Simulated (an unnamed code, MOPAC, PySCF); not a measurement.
Quantity: vertical ionisation energy (energy after one electron is removed minus that of the parent at the parent's geometry), in eV, for 12 gas-phase cases. Each level is set beside frozen-core CCSD(T)/def2-TZVPP (unnamed code) at the same geometry; that level has limits of its own, so these are differences and not errors against nature. The cases were drawn at random from main-group species without core potentials whose T1 diagnostic is under 0.02 (0.04 for open shells) and whose DFT solution showed no instability where it was tested. HF, MP2 and DFT values come from PySCF or the unnamed code, semi-empirical ones (minus the HOMO energy, not an energy difference) from MOPAC. Levels with fewer than 12 cases cover only part of the set, so their means don't compare directly with the others.

| case | reference level | PBE-D3(BJ)/def2-TZVP |
|---|---|---|
| `C=CF` | 10.59 | 10.39 |
| `C=COC` (C–C–O–C torsion 178°) | 8.94 | 8.69 |
| `C=C[SiH2]O` (C–C–Si–O torsion -6°, C–Si–O–H torsion -73°) | 10.45 | 9.84 |
| `C=[SiH]N` | 7.84 | 7.80 |
| `C=CCl` | 10.14 | 9.87 |
| `B[SiH]=C` | 8.89 | 8.98 |
| `C=CC` | 9.99 | 9.75 |
| `[SiH3][GeH3]` | 10.50 | 10.23 |
| `C=[SiH][SeH]` (C–Si–Se–H torsion 0°) | 8.25 | 8.10 |
| `C=[SiH]OC` (C–Si–O–C torsion 0°) | 8.26 | 8.22 |
| `O[SiH2][AlH2]` | 9.47 | 9.02 |
| `C=C[SiH3]` | 10.47 | 10.05 |

**Question.** How far do PBE and the other levels typically lie from the reference level over this set? Read off the table, too, for which cases PBE lies farthest from the reference level and for which it lies closest.

**Answer.** 
```json
[
 {"level": "PBE-D3(BJ)/def2-TZVP", "cases": "12", "mean signed difference": "-0.238", "mean absolute difference": "0.253", "largest": "-0.61"},
 {"level": "PBE0-D3(BJ)/def2-TZVP", "cases": "4", "mean signed difference": "-0.121", "mean absolute difference": "0.121", "largest": "-0.148"},
 {"level": "TPSSh-D3(BJ)/def2-TZVP", "cases": "5", "mean signed difference": "-0.328", "mean absolute difference": "0.328", "largest": "-0.412"},
 {"level": "ωB97X-D3(BJ)/def2-TZVP", "cases": "4", "mean signed difference": "-0.046", "mean absolute difference": "0.052", "largest": "-0.185"},
 {"level": "frozen-core MP2/def2-TZVPP", "cases": "12", "mean signed difference": "+0.068", "mean absolute difference": "0.076", "largest": "+0.184"},
 {"level": "B3LYP/6-31G*", "cases": "12", "mean signed difference": "-0.315", "mean absolute difference": "0.315", "largest": "-0.54"},
 {"level": "PBE/6-31G*", "cases": "11", "mean signed difference": "-0.363", "mean absolute difference": "0.363", "largest": "-0.57"},
 {"level": "SVWN5/6-31G*", "cases": "11", "mean signed difference": "-0.159", "mean absolute difference": "0.207", "largest": "-0.46"},
 {"level": "minus the HOMO energy of AM1", "cases": "12", "mean signed difference": "+0.090", "mean absolute difference": "0.187", "largest": "+0.46"},
 {"level": "minus the HOMO energy of B3LYP/6-31G*", "cases": "12", "mean signed difference": "-2.83", "mean absolute difference": "2.83", "largest": "-3.48"},
 {"level": "minus the HOMO energy of HF/3-21G", "cases": "12", "mean signed difference": "-0.019", "mean absolute difference": "0.180", "largest": "-0.387"},
 {"level": "minus the HOMO energy of HF/6-31G*", "cases": "12", "mean signed difference": "-0.095", "mean absolute difference": "0.219", "largest": "-0.55"},
 {"level": "minus the HOMO energy of HF/STO-3G", "cases": "12", "mean signed difference": "-2.22", "mean absolute difference": "2.22", "largest": "-3.28"},
 {"level": "minus the HOMO energy of PBE-D3(BJ)/def2-TZVP", "cases": "12", "mean signed difference": "-3.44", "mean absolute difference": "3.44", "largest": "-4.08"},
 {"level": "minus the HOMO energy of PBE0-D3(BJ)/def2-TZVP", "cases": "4", "mean signed difference": "-2.08", "mean absolute difference": "2.08", "largest": "-2.14"},
 {"level": "minus the HOMO energy of PM3", "cases": "12", "mean signed difference": "-0.127", "mean absolute difference": "0.315", "largest": "-0.69"},
 {"level": "minus the HOMO energy of PM6", "cases": "12", "mean signed difference": "-0.050", "mean absolute difference": "0.231", "largest": "-0.69"},
 {"level": "minus the HOMO energy of PM7", "cases": "12", "mean signed difference": "+0.401", "mean absolute difference": "0.420", "largest": "+0.90"},
 {"level": "minus the HOMO energy of SVWN5/6-31G*", "cases": "12", "mean signed difference": "-3.61", "mean absolute difference": "3.61", "largest": "-4.41"},
 {"level": "minus the HOMO energy of TPSSh-D3(BJ)/def2-TZVP", "cases": "5", "mean signed difference": "-3.26", "mean absolute difference": "3.26", "largest": "-3.55"},
 {"level": "minus the HOMO energy of ωB97X-D3(BJ)/def2-TZVP", "cases": "4", "mean signed difference": "+0.151", "mean absolute difference": "0.151", "largest": "+0.236"},
 {"level": "HF/6-31G*", "cases": "12", "mean signed difference": "-1.37", "mean absolute difference": "1.37", "largest": "-1.77"},
 {"level": "HF/def2-TZVPP", "cases": "12", "mean signed difference": "-1.32", "mean absolute difference": "1.32", "largest": "-1.74"}
]
```
PBE-D3(BJ)/def2-TZVP lies farthest off for `C=C[SiH2]O` (C–C–Si–O torsion -6°, C–Si–O–H torsion -73°) (-0.61 eV); `O[SiH2][AlH2]` (-0.45 eV); `C=C[SiH3]` (-0.424 eV). It lies closest for `C=[SiH]OC` (C–Si–O–C torsion 0°) (-0.042 eV); `C=[SiH]N` (-0.044 eV); `B[SiH]=C` (+0.088 eV).
